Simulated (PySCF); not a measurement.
Gas-phase reaction: 2 CH3Cl + 2 CH ⇌ t-C2H2Cl2 + 2 CH3

Method: PySCF energies plus ideal-gas RRHO corrections (1 bar). † marks an energy on the PBE0/def2-TZVP geometry and frequencies; other levels use their own. Open shells (unrestricted): CH (multiplicity 2), CH3 (multiplicity 2); the rest are closed-shell singlets. Spin-orbit splitting is ignored; it lowers the true energy and changes the entropy of CH. B3LYP is the form with VWN-RPA correlation. Warning, spin contamination: CH (B3LYP/def2-TZVP†, PBE/def2-SVP, PBE0/def2-QZVP†, ωB97X-V/def2-TZVP†).

ωB97X-V/def2-TZVP† gives ΔH°(298 K) = -725 kJ.

### Question
What do B3LYP/def2-TZVP†, PBE0/def2-QZVP†, PBE/def2-SVP give?

### Answer
B3LYP/def2-TZVP†: -732 kJ; PBE0/def2-QZVP†: -770 kJ; PBE/def2-SVP: -812 kJ. For scale, ΔH°(298 K) is -725 kJ at this level, -731 kJ at ωB97M-V/def2-TZVP†, and runs from -886 to -725 kJ over the 14 levels computed.
